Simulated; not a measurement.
We consider bcc Li, described by PBEsol (PAW).

Run with plane-wave cutoff 520 eV, 26×26×26 k mesh, Fermi–Dirac smearing of 0.08 eV, scalar-relativistic PAW data made under PBE.

Computed at the level's own relaxed cell.

Hill averages of the elastic tensor: K = 13.7 GPa, G = 5.0 GPa. Volume 20.243 Å³/atom, mean atomic mass 6.941 u.

Work out the density, the sound velocities of a polycrystal and the elastic Debye temperature at this level.

ρ = 1.66054 × 6.941/20.243 = 0.569 g/cm³. v_l = √[(K + 4G/3)/ρ] = 5.983 km/s and v_t = √(G/ρ) = 2.964 km/s. The mean follows from 3/v_m³ = 1/v_l³ + 2/v_t³: v_m = 3.327 km/s. Θ_D = (ħ/k_B) v_m (6π²/V)^(1/3) = 76.38 K Å s/km × 3.327 × 1.4302 Å⁻¹ = 363 K, counting all atoms of the cell.
